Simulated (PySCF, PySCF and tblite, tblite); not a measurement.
# C5H11N: a scan of pyramidal angle, part 3 of 4

PySCF and tblite. Atoms count from 0.

## 14. Couplings, coordinate held at 53.5: B3LYP/pcJ-1+6-31G*

What the job is given:

```
{"job": {"kind": "j", "xc": "B3LYP", "basis": {"default": "6-31G*", "H": "pcJ-1", "N": "pcJ-1"}, "nuclei": ["H", "N"], "every": 2, "pop": false}, "charge": 0, "multiplicity": 1}
C     -1.158514     1.180620     0.393872
C     -0.477144    -0.139758     0.757909
C     -1.090679    -1.282514    -0.053223
N      1.015701    -0.113408     0.822282
C      1.627144    -0.590743    -0.430258
C      1.591129     0.825219    -0.156693
H     -2.199857     1.130107     0.704855
H     -1.146719     1.366851    -0.678690
H     -0.688745     2.013627     0.911116
H     -0.741795    -0.338259     1.810443
H     -2.130739    -1.399501     0.243805
H     -1.077320    -1.079870    -1.122709
H     -0.572382    -2.217617     0.144126
H      2.556842    -1.128915    -0.285256
H      1.008993    -1.002300    -1.212037
H      2.494563     1.315573     0.187282
H      0.946564     1.467283    -0.735444
```

Standard output:

```text
coarse grid: 13312 points
cycle   1  E = -251.8390779183  dE =  5.891e-01  |g| = 4.461e-01  |ddm| = 3.214e+00
cycle   2  E = -251.8313035704  dE =  7.774e-03  |g| = 4.805e-01  |ddm| = 9.123e-01
cycle   3  E = -251.8926856994  dE = -6.138e-02  |g| = 5.861e-02  |ddm| = 4.754e-01
cycle   4  E = -251.8932190202  dE = -5.333e-04  |g| = 2.880e-02  |ddm| = 6.273e-02
cycle   5  E = -251.8933793773  dE = -1.604e-04  |g| = 8.909e-03  |ddm| = 2.686e-02
cycle   6  E = -251.8933951951  dE = -1.582e-05  |g| = 1.879e-03  |ddm| = 8.807e-03
cycle   7  E = -251.8933959839  dE = -7.889e-07  |g| = 4.783e-04  |ddm| = 1.943e-03
final grid: 126128 points
cycle   8  E = -251.8621898060  dE = -6.120e-05  |g| = 7.514e-03  |ddm| = 2.832e-02
cycle   9  E = -251.8621846785  dE =  5.128e-06  |g| = 8.719e-03  |ddm| = 1.437e-02
cycle  10  E = -251.8622045474  dE = -1.987e-05  |g| = 4.980e-04  |ddm| = 8.000e-03
cycle  11  E = -251.8622045933  dE = -4.583e-08  |g| = 2.250e-04  |ddm| = 6.991e-04
cycle  12  E = -251.8622046034  dE = -1.014e-08  |g| = 8.536e-05  |ddm| = 2.295e-04
cycle  13  E = -251.8622046049  dE = -1.544e-09  |g| = 1.959e-05  |ddm| = 8.606e-05
cycle  14  E = -251.8622046050  dE = -7.310e-11  |g| = 6.090e-06  |ddm| = 1.777e-05
converged SCF energy = -251.8622046050

Indirect spin-spin couplings (Hz)
  i      j    bonds     total        FC       PSO       DSO        SD
  3 N    6 H    3     -3.417    -3.488    -0.067     0.156    -0.018
  3 N    7 H    3     -0.652    -0.684    -0.059     0.061     0.030
  3 N    8 H    3     -0.787    -0.746    -0.037    -0.048     0.044
  3 N    9 H    2     -8.998    -9.080     0.118    -0.073     0.037
  3 N   10 H    3     -3.472    -3.543    -0.068     0.156    -0.017
  3 N   11 H    3     -0.641    -0.673    -0.059     0.060     0.030
  3 N   12 H    3     -0.803    -0.762    -0.034    -0.051     0.044
  3 N   13 H    2     -6.970    -6.855    -0.303     0.085     0.102
  3 N   14 H    2      0.229     0.421    -0.328     0.134     0.002
  3 N   15 H    2     -6.987    -6.871    -0.302     0.085     0.102
  3 N   16 H    2      0.233     0.426    -0.329     0.134     0.002
  6 H    7 H    2    -14.603   -14.190     1.923    -2.336         -
  6 H    8 H    2    -14.901   -14.405     1.989    -2.485         -
  6 H    9 H    3      5.695     5.613    -0.153     0.235         -
  6 H   10 H    4      0.777     0.444    -0.872     1.205         -
  6 H   11 H    4     -0.443    -0.271     0.309    -0.482         -
  6 H   12 H    4     -0.157     0.333     1.076    -1.565         -
  6 H   13 H    5      0.589     0.993     1.160    -1.564         -
  6 H   15 H    5     -0.447    -0.021     1.066    -1.492         -
  6 H   16 H    5     -0.502    -0.188     0.775    -1.089         -
  7 H    8 H    2    -11.978   -11.490     1.941    -2.429         -
  7 H    9 H    3     13.555    14.465     1.764    -2.674         -
  7 H   10 H    4     -0.440    -0.270     0.306    -0.476         -
  7 H   12 H    4     -0.582    -0.105     1.032    -1.509         -
  7 H   13 H    5     -0.316     0.046     0.958    -1.321         -
  7 H   14 H    5      0.289     0.129    -0.548     0.708         -
  7 H   16 H    5      0.225    -0.649    -2.255     3.129         -
  8 H    9 H    3      2.601     2.759     0.270    -0.428         -
  8 H   10 H    4     -0.150     0.339     1.075    -1.565         -
  8 H   11 H    4     -0.585    -0.108     1.031    -1.508         -
  8 H   12 H    4      3.365     3.890     1.318    -1.843         -
  8 H   14 H    5     -0.254     0.065     0.789    -1.107         -
  8 H   16 H    5      0.476    -0.021    -1.218     1.715         -
  9 H   10 H    3      5.668     5.588    -0.150     0.230         -
  9 H   11 H    3     13.485    14.396     1.765    -2.675         -
  9 H   12 H    3      2.612     2.769     0.268    -0.426         -
  9 H   13 H    4     -0.924    -0.594     1.235    -1.566         -
  9 H   14 H    4     -0.869    -0.397     1.176    -1.648         -
  9 H   15 H    4     -0.913    -0.584     1.224    -1.552         -
  9 H   16 H    4     -0.847    -0.379     1.162    -1.630         -
 10 H   11 H    2    -14.580   -14.166     1.923    -2.336         -
 10 H   12 H    2    -14.868   -14.370     1.992    -2.490         -
 10 H   13 H    5     -0.453    -0.027     1.065    -1.490         -
 10 H   14 H    5     -0.486    -0.173     0.771    -1.083         -
 10 H   15 H    5      0.620     1.022     1.159    -1.561         -
 11 H   12 H    2    -12.022   -11.533     1.940    -2.429         -
 11 H   13 H    5     -0.150     0.123     0.680    -0.953         -
 11 H   14 H    5      0.235    -0.649    -2.285     3.170         -
 11 H   15 H    5     -0.305     0.058     0.964    -1.327         -
 11 H   16 H    5      0.280     0.135    -0.508     0.652         -
 12 H   14 H    5      0.486     0.016    -1.156     1.626         -
 12 H   16 H    5     -0.268     0.054     0.804    -1.126         -
 13 H   14 H    2     -2.184    -1.510     2.012    -2.685         -
 13 H   15 H    3      7.789     7.927     0.285    -0.424         -
 13 H   16 H    3      4.365     5.302     1.936    -2.873         -
 14 H   15 H    3      4.368     5.306     1.937    -2.874         -
 14 H   16 H    3      8.709     8.827     0.089    -0.207         -
 15 H   16 H    2     -2.187    -1.514     2.011    -2.685         -
```

It took 30 s on 1 thread of Intel Xeon Platinum 8375C at 2.90GHz, shared host; peak memory 0.9 GiB.

This run: HOMO -6.34 eV, LUMO 1.33 eV; dipole 1.56 D.

## 15. Couplings, coordinate held at -0.2: B3LYP/pcJ-1+6-31G*

What the job is given:

```
{"job": {"kind": "j", "xc": "B3LYP", "basis": {"default": "6-31G*", "H": "pcJ-1", "N": "pcJ-1"}, "nuclei": ["H", "N"], "every": 2, "pop": false}, "charge": 0, "multiplicity": 1}
C     -1.345818     1.171739     0.482987
C     -0.560641    -0.126211     0.677500
C     -1.276504    -1.310548     0.026214
N      0.727663     0.015957     0.101712
C      1.821634    -0.604120    -0.510480
C      1.780281     0.871436    -0.239167
H     -2.320528     1.097487     0.958097
H     -1.483218     1.370850    -0.577224
H     -0.803622     2.004679     0.924199
H     -0.486747    -0.324988     1.769710
H     -2.249321    -1.462265     0.486765
H     -1.412717    -1.126812    -1.037015
H     -0.685731    -2.215280     0.148583
H      2.482001    -1.227504     0.094919
H      1.720633    -0.954185    -1.538262
H      2.412517     1.272842     0.554711
H      1.650898     1.558027    -1.076479
```

Standard output:

```text
coarse grid: 13312 points
cycle   1  E = -251.8297302476  dE =  7.052e-01  |g| = 4.580e-01  |ddm| = 3.290e+00
cycle   2  E = -251.8004349854  dE =  2.930e-02  |g| = 5.825e-01  |ddm| = 1.050e+00
cycle   3  E = -251.8853752078  dE = -8.494e-02  |g| = 8.110e-02  |ddm| = 6.344e-01
cycle   4  E = -251.8864844723  dE = -1.109e-03  |g| = 3.352e-02  |ddm| = 8.583e-02
cycle   5  E = -251.8867139591  dE = -2.295e-04  |g| = 3.258e-03  |ddm| = 2.648e-02
cycle   6  E = -251.8867162583  dE = -2.299e-06  |g| = 6.683e-04  |ddm| = 4.344e-03
final grid: 126128 points
cycle   7  E = -251.8542653998  dE = -4.873e-05  |g| = 7.089e-03  |ddm| = 2.550e-02
cycle   8  E = -251.8542590552  dE =  6.345e-06  |g| = 8.638e-03  |ddm| = 1.514e-02
cycle   9  E = -251.8542784707  dE = -1.942e-05  |g| = 1.041e-03  |ddm| = 9.008e-03
cycle  10  E = -251.8542786664  dE = -1.957e-07  |g| = 3.226e-04  |ddm| = 1.016e-03
cycle  11  E = -251.8542786866  dE = -2.026e-08  |g| = 3.413e-05  |ddm| = 2.397e-04
cycle  12  E = -251.8542786869  dE = -2.541e-10  |g| = 1.380e-05  |ddm| = 4.802e-05
converged SCF energy = -251.8542786869

Indirect spin-spin couplings (Hz)
  i      j    bonds     total        FC       PSO       DSO        SD
  3 N    6 H    3     -7.969    -8.073    -0.037     0.151    -0.010
  3 N    7 H    3     -1.239    -1.263     0.074    -0.061     0.011
  3 N    8 H    3     -1.912    -1.834    -0.031    -0.074     0.027
  3 N    9 H    2     -1.435    -1.499     0.052    -0.016     0.029
  3 N   10 H    3     -7.969    -8.073    -0.037     0.151    -0.010
  3 N   11 H    3     -1.242    -1.265     0.074    -0.061     0.011
  3 N   12 H    3     -1.910    -1.832    -0.031    -0.074     0.027
  3 N   13 H    2     -0.814    -0.731    -0.230     0.115     0.031
  3 N   14 H    2     -1.075    -0.997    -0.226     0.111     0.038
  3 N   15 H    2     -0.820    -0.736    -0.230     0.115     0.031
  3 N   16 H    2     -1.080    -1.003    -0.226     0.111     0.037
  6 H    7 H    2    -13.232   -12.702     2.023    -2.553         -
  6 H    8 H    2    -13.831   -13.312     2.073    -2.592         -
  6 H    9 H    3      2.384     2.416     0.138    -0.171         -
  6 H   10 H    4      0.380     0.062    -0.817     1.134         -
  6 H   11 H    4     -0.463    -0.260     0.369    -0.572         -
  6 H   12 H    4     -0.323     0.167     1.074    -1.563         -
  6 H   14 H    5     -0.516    -0.197     0.888    -1.207         -
  6 H   15 H    5     -0.345    -0.027     0.826    -1.144         -
  6 H   16 H    5     -0.476    -0.158     0.786    -1.105         -
  7 H    8 H    2    -13.369   -12.884     1.943    -2.429         -
  7 H    9 H    3     11.939    12.840     1.837    -2.738         -
  7 H   10 H    4     -0.463    -0.260     0.367    -0.570         -
  7 H   12 H    4     -0.686    -0.208     1.073    -1.552         -
  7 H   13 H    5     -0.298     0.005     1.041    -1.343         -
  7 H   15 H    5     -0.241     0.001     0.676    -0.917         -
  7 H   16 H    5      0.188    -0.040    -0.624     0.853         -
  8 H    9 H    3      3.711     3.824     0.189    -0.302         -
  8 H   10 H    4     -0.321     0.168     1.074    -1.563         -
  8 H   11 H    4     -0.687    -0.209     1.073    -1.551         -
  8 H   12 H    4      2.761     3.275     1.317    -1.831         -
  8 H   13 H    5     -0.248    -0.001     0.874    -1.121         -
  8 H   14 H    5     -0.309    -0.037     0.888    -1.161         -
  9 H   10 H    3      2.377     2.410     0.138    -0.171         -
  9 H   11 H    3     11.937    12.838     1.837    -2.738         -
  9 H   12 H    3      3.719     3.831     0.188    -0.300         -
  9 H   13 H    4      2.556     2.638     0.301    -0.383         -
  9 H   14 H    4      2.164     2.552     1.320    -1.709         -
  9 H   15 H    4      2.555     2.638     0.301    -0.384         -
  9 H   16 H    4      2.167     2.556     1.320    -1.709         -
 10 H   11 H    2    -13.215   -12.685     2.023    -2.554         -
 10 H   12 H    2    -13.819   -13.299     2.073    -2.593         -
 10 H   13 H    5     -0.345    -0.028     0.826    -1.143         -
 10 H   14 H    5     -0.476    -0.158     0.786    -1.105         -
 10 H   16 H    5     -0.517    -0.197     0.887    -1.207         -
 11 H   12 H    2    -13.353   -12.867     1.944    -2.430         -
 11 H   13 H    5     -0.240     0.001     0.675    -0.916         -
 11 H   14 H    5      0.188    -0.041    -0.626     0.855         -
 11 H   15 H    5     -0.298     0.004     1.041    -1.343         -
 12 H   15 H    5     -0.248    -0.001     0.873    -1.121         -
 12 H   16 H    5     -0.309    -0.037     0.888    -1.161         -
 13 H   14 H    2      6.615     7.334     2.050    -2.769         -
 13 H   15 H    3      2.452     2.607     0.241    -0.396         -
 13 H   16 H    3     -0.446     0.401     1.943    -2.790         -
 14 H   15 H    3     -0.444     0.403     1.943    -2.790         -
 14 H   16 H    3      2.436     2.591     0.241    -0.397         -
 15 H   16 H    2      6.633     7.353     2.050    -2.770         -
```

It took 29 s on 1 thread of Intel Xeon Platinum 8375C at 2.90GHz, shared host; peak memory 0.9 GiB.

In short: HOMO -5.27 eV, LUMO 1.39 eV; dipole 0.12 D.

## 16. Couplings, coordinate held at -54.8: B3LYP/pcJ-1+6-31G*

What the job is given:

```
{"job": {"kind": "j", "xc": "B3LYP", "basis": {"default": "6-31G*", "H": "pcJ-1", "N": "pcJ-1"}, "nuclei": ["H", "N"], "every": 2, "pop": false}, "charge": 0, "multiplicity": 1}
C     -1.320642     1.163645     0.503882
C     -0.420945    -0.063060     0.366362
C     -1.251160    -1.305889     0.051061
N      0.522923     0.166567    -0.743013
C      1.746108    -0.588740    -0.468663
C      1.707115     0.839562    -0.207533
H     -2.042166     1.016211     1.303810
H     -1.852169     1.333424    -0.428477
H     -0.727044     2.048006     0.725654
H      0.111397    -0.222945     1.316791
H     -1.970801    -1.492593     0.844450
H     -1.782925    -1.162343    -0.885503
H     -0.608029    -2.177507    -0.050263
H      1.750753    -1.282670     0.363755
H      2.268151    -0.949473    -1.345458
H      1.681676     1.193489     0.816311
H      2.200173     1.514883    -0.894912
```

Standard output:

```text
coarse grid: 13312 points
cycle   1  E = -251.8521222239  dE =  6.083e-01  |g| = 4.545e-01  |ddm| = 3.212e+00
cycle   2  E = -251.8368255739  dE =  1.530e-02  |g| = 5.177e-01  |ddm| = 9.480e-01
cycle   3  E = -251.9079307510  dE = -7.111e-02  |g| = 7.257e-02  |ddm| = 5.268e-01
cycle   4  E = -251.9086577397  dE = -7.270e-04  |g| = 4.064e-02  |ddm| = 7.541e-02
cycle   5  E = -251.9089960538  dE = -3.383e-04  |g| = 4.862e-03  |ddm| = 3.147e-02
cycle   6  E = -251.9089999747  dE = -3.921e-06  |g| = 1.950e-03  |ddm| = 5.577e-03
final grid: 126128 points
cycle   7  E = -251.8773960759  dE = -5.245e-05  |g| = 8.279e-03  |ddm| = 2.493e-02
cycle   8  E = -251.8773877154  dE =  8.360e-06  |g| = 9.996e-03  |ddm| = 1.646e-02
cycle   9  E = -251.8774139853  dE = -2.627e-05  |g| = 5.441e-04  |ddm| = 9.367e-03
cycle  10  E = -251.8774140361  dE = -5.075e-08  |g| = 2.929e-04  |ddm| = 7.043e-04
cycle  11  E = -251.8774140558  dE = -1.976e-08  |g| = 5.477e-05  |ddm| = 2.458e-04
cycle  12  E = -251.8774140563  dE = -4.488e-10  |g| = 2.628e-05  |ddm| = 5.628e-05
converged SCF energy = -251.8774140563

Indirect spin-spin couplings (Hz)
  i      j    bonds     total        FC       PSO       DSO        SD
  3 N    6 H    3     -6.655    -6.746    -0.058     0.162    -0.013
  3 N    7 H    3     -1.438    -1.458     0.090    -0.080     0.010
  3 N    8 H    3     -0.989    -0.988     0.008    -0.044     0.036
  3 N    9 H    2     -0.019     0.123    -0.193     0.046     0.004
  3 N   10 H    3     -6.656    -6.747    -0.058     0.162    -0.013
  3 N   11 H    3     -1.436    -1.456     0.090    -0.080     0.010
  3 N   12 H    3     -0.998    -0.997     0.008    -0.044     0.036
  3 N   13 H    2      0.154     0.363    -0.362     0.132     0.021
  3 N   14 H    2     -6.104    -5.964    -0.304     0.091     0.074
  3 N   15 H    2      0.149     0.358    -0.362     0.132     0.021
  3 N   16 H    2     -6.096    -5.956    -0.304     0.091     0.074
  6 H    7 H    2    -13.564   -13.032     2.043    -2.575         -
  6 H    8 H    2    -13.481   -12.975     2.044    -2.550         -
  6 H    9 H    3      2.326     2.376     0.094    -0.145         -
  6 H   10 H    4      0.502     0.151    -0.912     1.262         -
  6 H   11 H    4     -0.449    -0.248     0.365    -0.566         -
  6 H   12 H    4     -0.199     0.286     1.053    -1.538         -
  6 H   13 H    5     -0.390    -0.151     0.676    -0.915         -
  6 H   15 H    5     -0.160     0.003     0.352    -0.514         -
  6 H   16 H    5     -0.358     0.020     0.983    -1.361         -
  7 H    8 H    2    -13.802   -13.316     1.924    -2.410         -
  7 H    9 H    3     11.612    12.525     1.774    -2.687         -
  7 H   10 H    4     -0.451    -0.248     0.368    -0.571         -
  7 H   12 H    4     -0.655    -0.174     1.082    -1.563         -
  7 H   13 H    5     -0.282     0.058     1.040    -1.380         -
  7 H   14 H    5     -0.272    -0.039     0.895    -1.129         -
  7 H   15 H    5     -0.200     0.070     0.661    -0.931         -
  7 H   16 H    5     -0.163     0.004     0.467    -0.634         -
  8 H    9 H    3      3.848     3.911     0.079    -0.141         -
  8 H   10 H    4     -0.204     0.281     1.053    -1.538         -
  8 H   11 H    4     -0.654    -0.172     1.082    -1.564         -
  8 H   12 H    4      2.975     3.500     1.315    -1.839         -
  8 H   13 H    5     -0.191     0.042     0.701    -0.933         -
  8 H   15 H    5      0.446    -0.078    -1.386     1.909         -
  9 H   10 H    3      2.337     2.387     0.093    -0.142         -
  9 H   11 H    3     11.597    12.509     1.774    -2.687         -
  9 H   12 H    3      3.837     3.899     0.078    -0.140         -
  9 H   14 H    4     -0.994    -0.498     1.292    -1.788         -
  9 H   16 H    4     -0.997    -0.502     1.293    -1.788         -
 10 H   11 H    2    -13.566   -13.034     2.043    -2.575         -
 10 H   12 H    2    -13.513   -13.009     2.042    -2.546         -
 10 H   13 H    5     -0.160     0.003     0.350    -0.513         -
 10 H   14 H    5     -0.358     0.020     0.983    -1.361         -
 10 H   15 H    5     -0.390    -0.151     0.676    -0.916         -
 11 H   12 H    2    -13.799   -13.313     1.924    -2.410         -
 11 H   13 H    5     -0.200     0.070     0.663    -0.934         -
 11 H   14 H    5     -0.163     0.004     0.468    -0.635         -
 11 H   15 H    5     -0.283     0.057     1.040    -1.380         -
 11 H   16 H    5     -0.271    -0.038     0.895    -1.129         -
 12 H   13 H    5      0.448    -0.076    -1.385     1.909         -
 12 H   15 H    5     -0.191     0.041     0.702    -0.934         -
 13 H   14 H    2     -1.699    -0.973     2.061    -2.787         -
 13 H   15 H    3      8.020     8.132     0.196    -0.309         -
 13 H   16 H    3      3.601     4.538     1.974    -2.911         -
 14 H   15 H    3      3.604     4.542     1.975    -2.912         -
 14 H   16 H    3      6.780     6.924     0.318    -0.462         -
 15 H   16 H    2     -1.692    -0.965     2.062    -2.788         -
```

Wall time 27 s (1 thread of Intel Xeon Platinum 8375C at 2.90GHz, shared host); peak memory 0.9 GiB.

This run: HOMO -6.75 eV, LUMO 1.45 eV; dipole 1.40 D.

(Continued in part 4 of 4.)
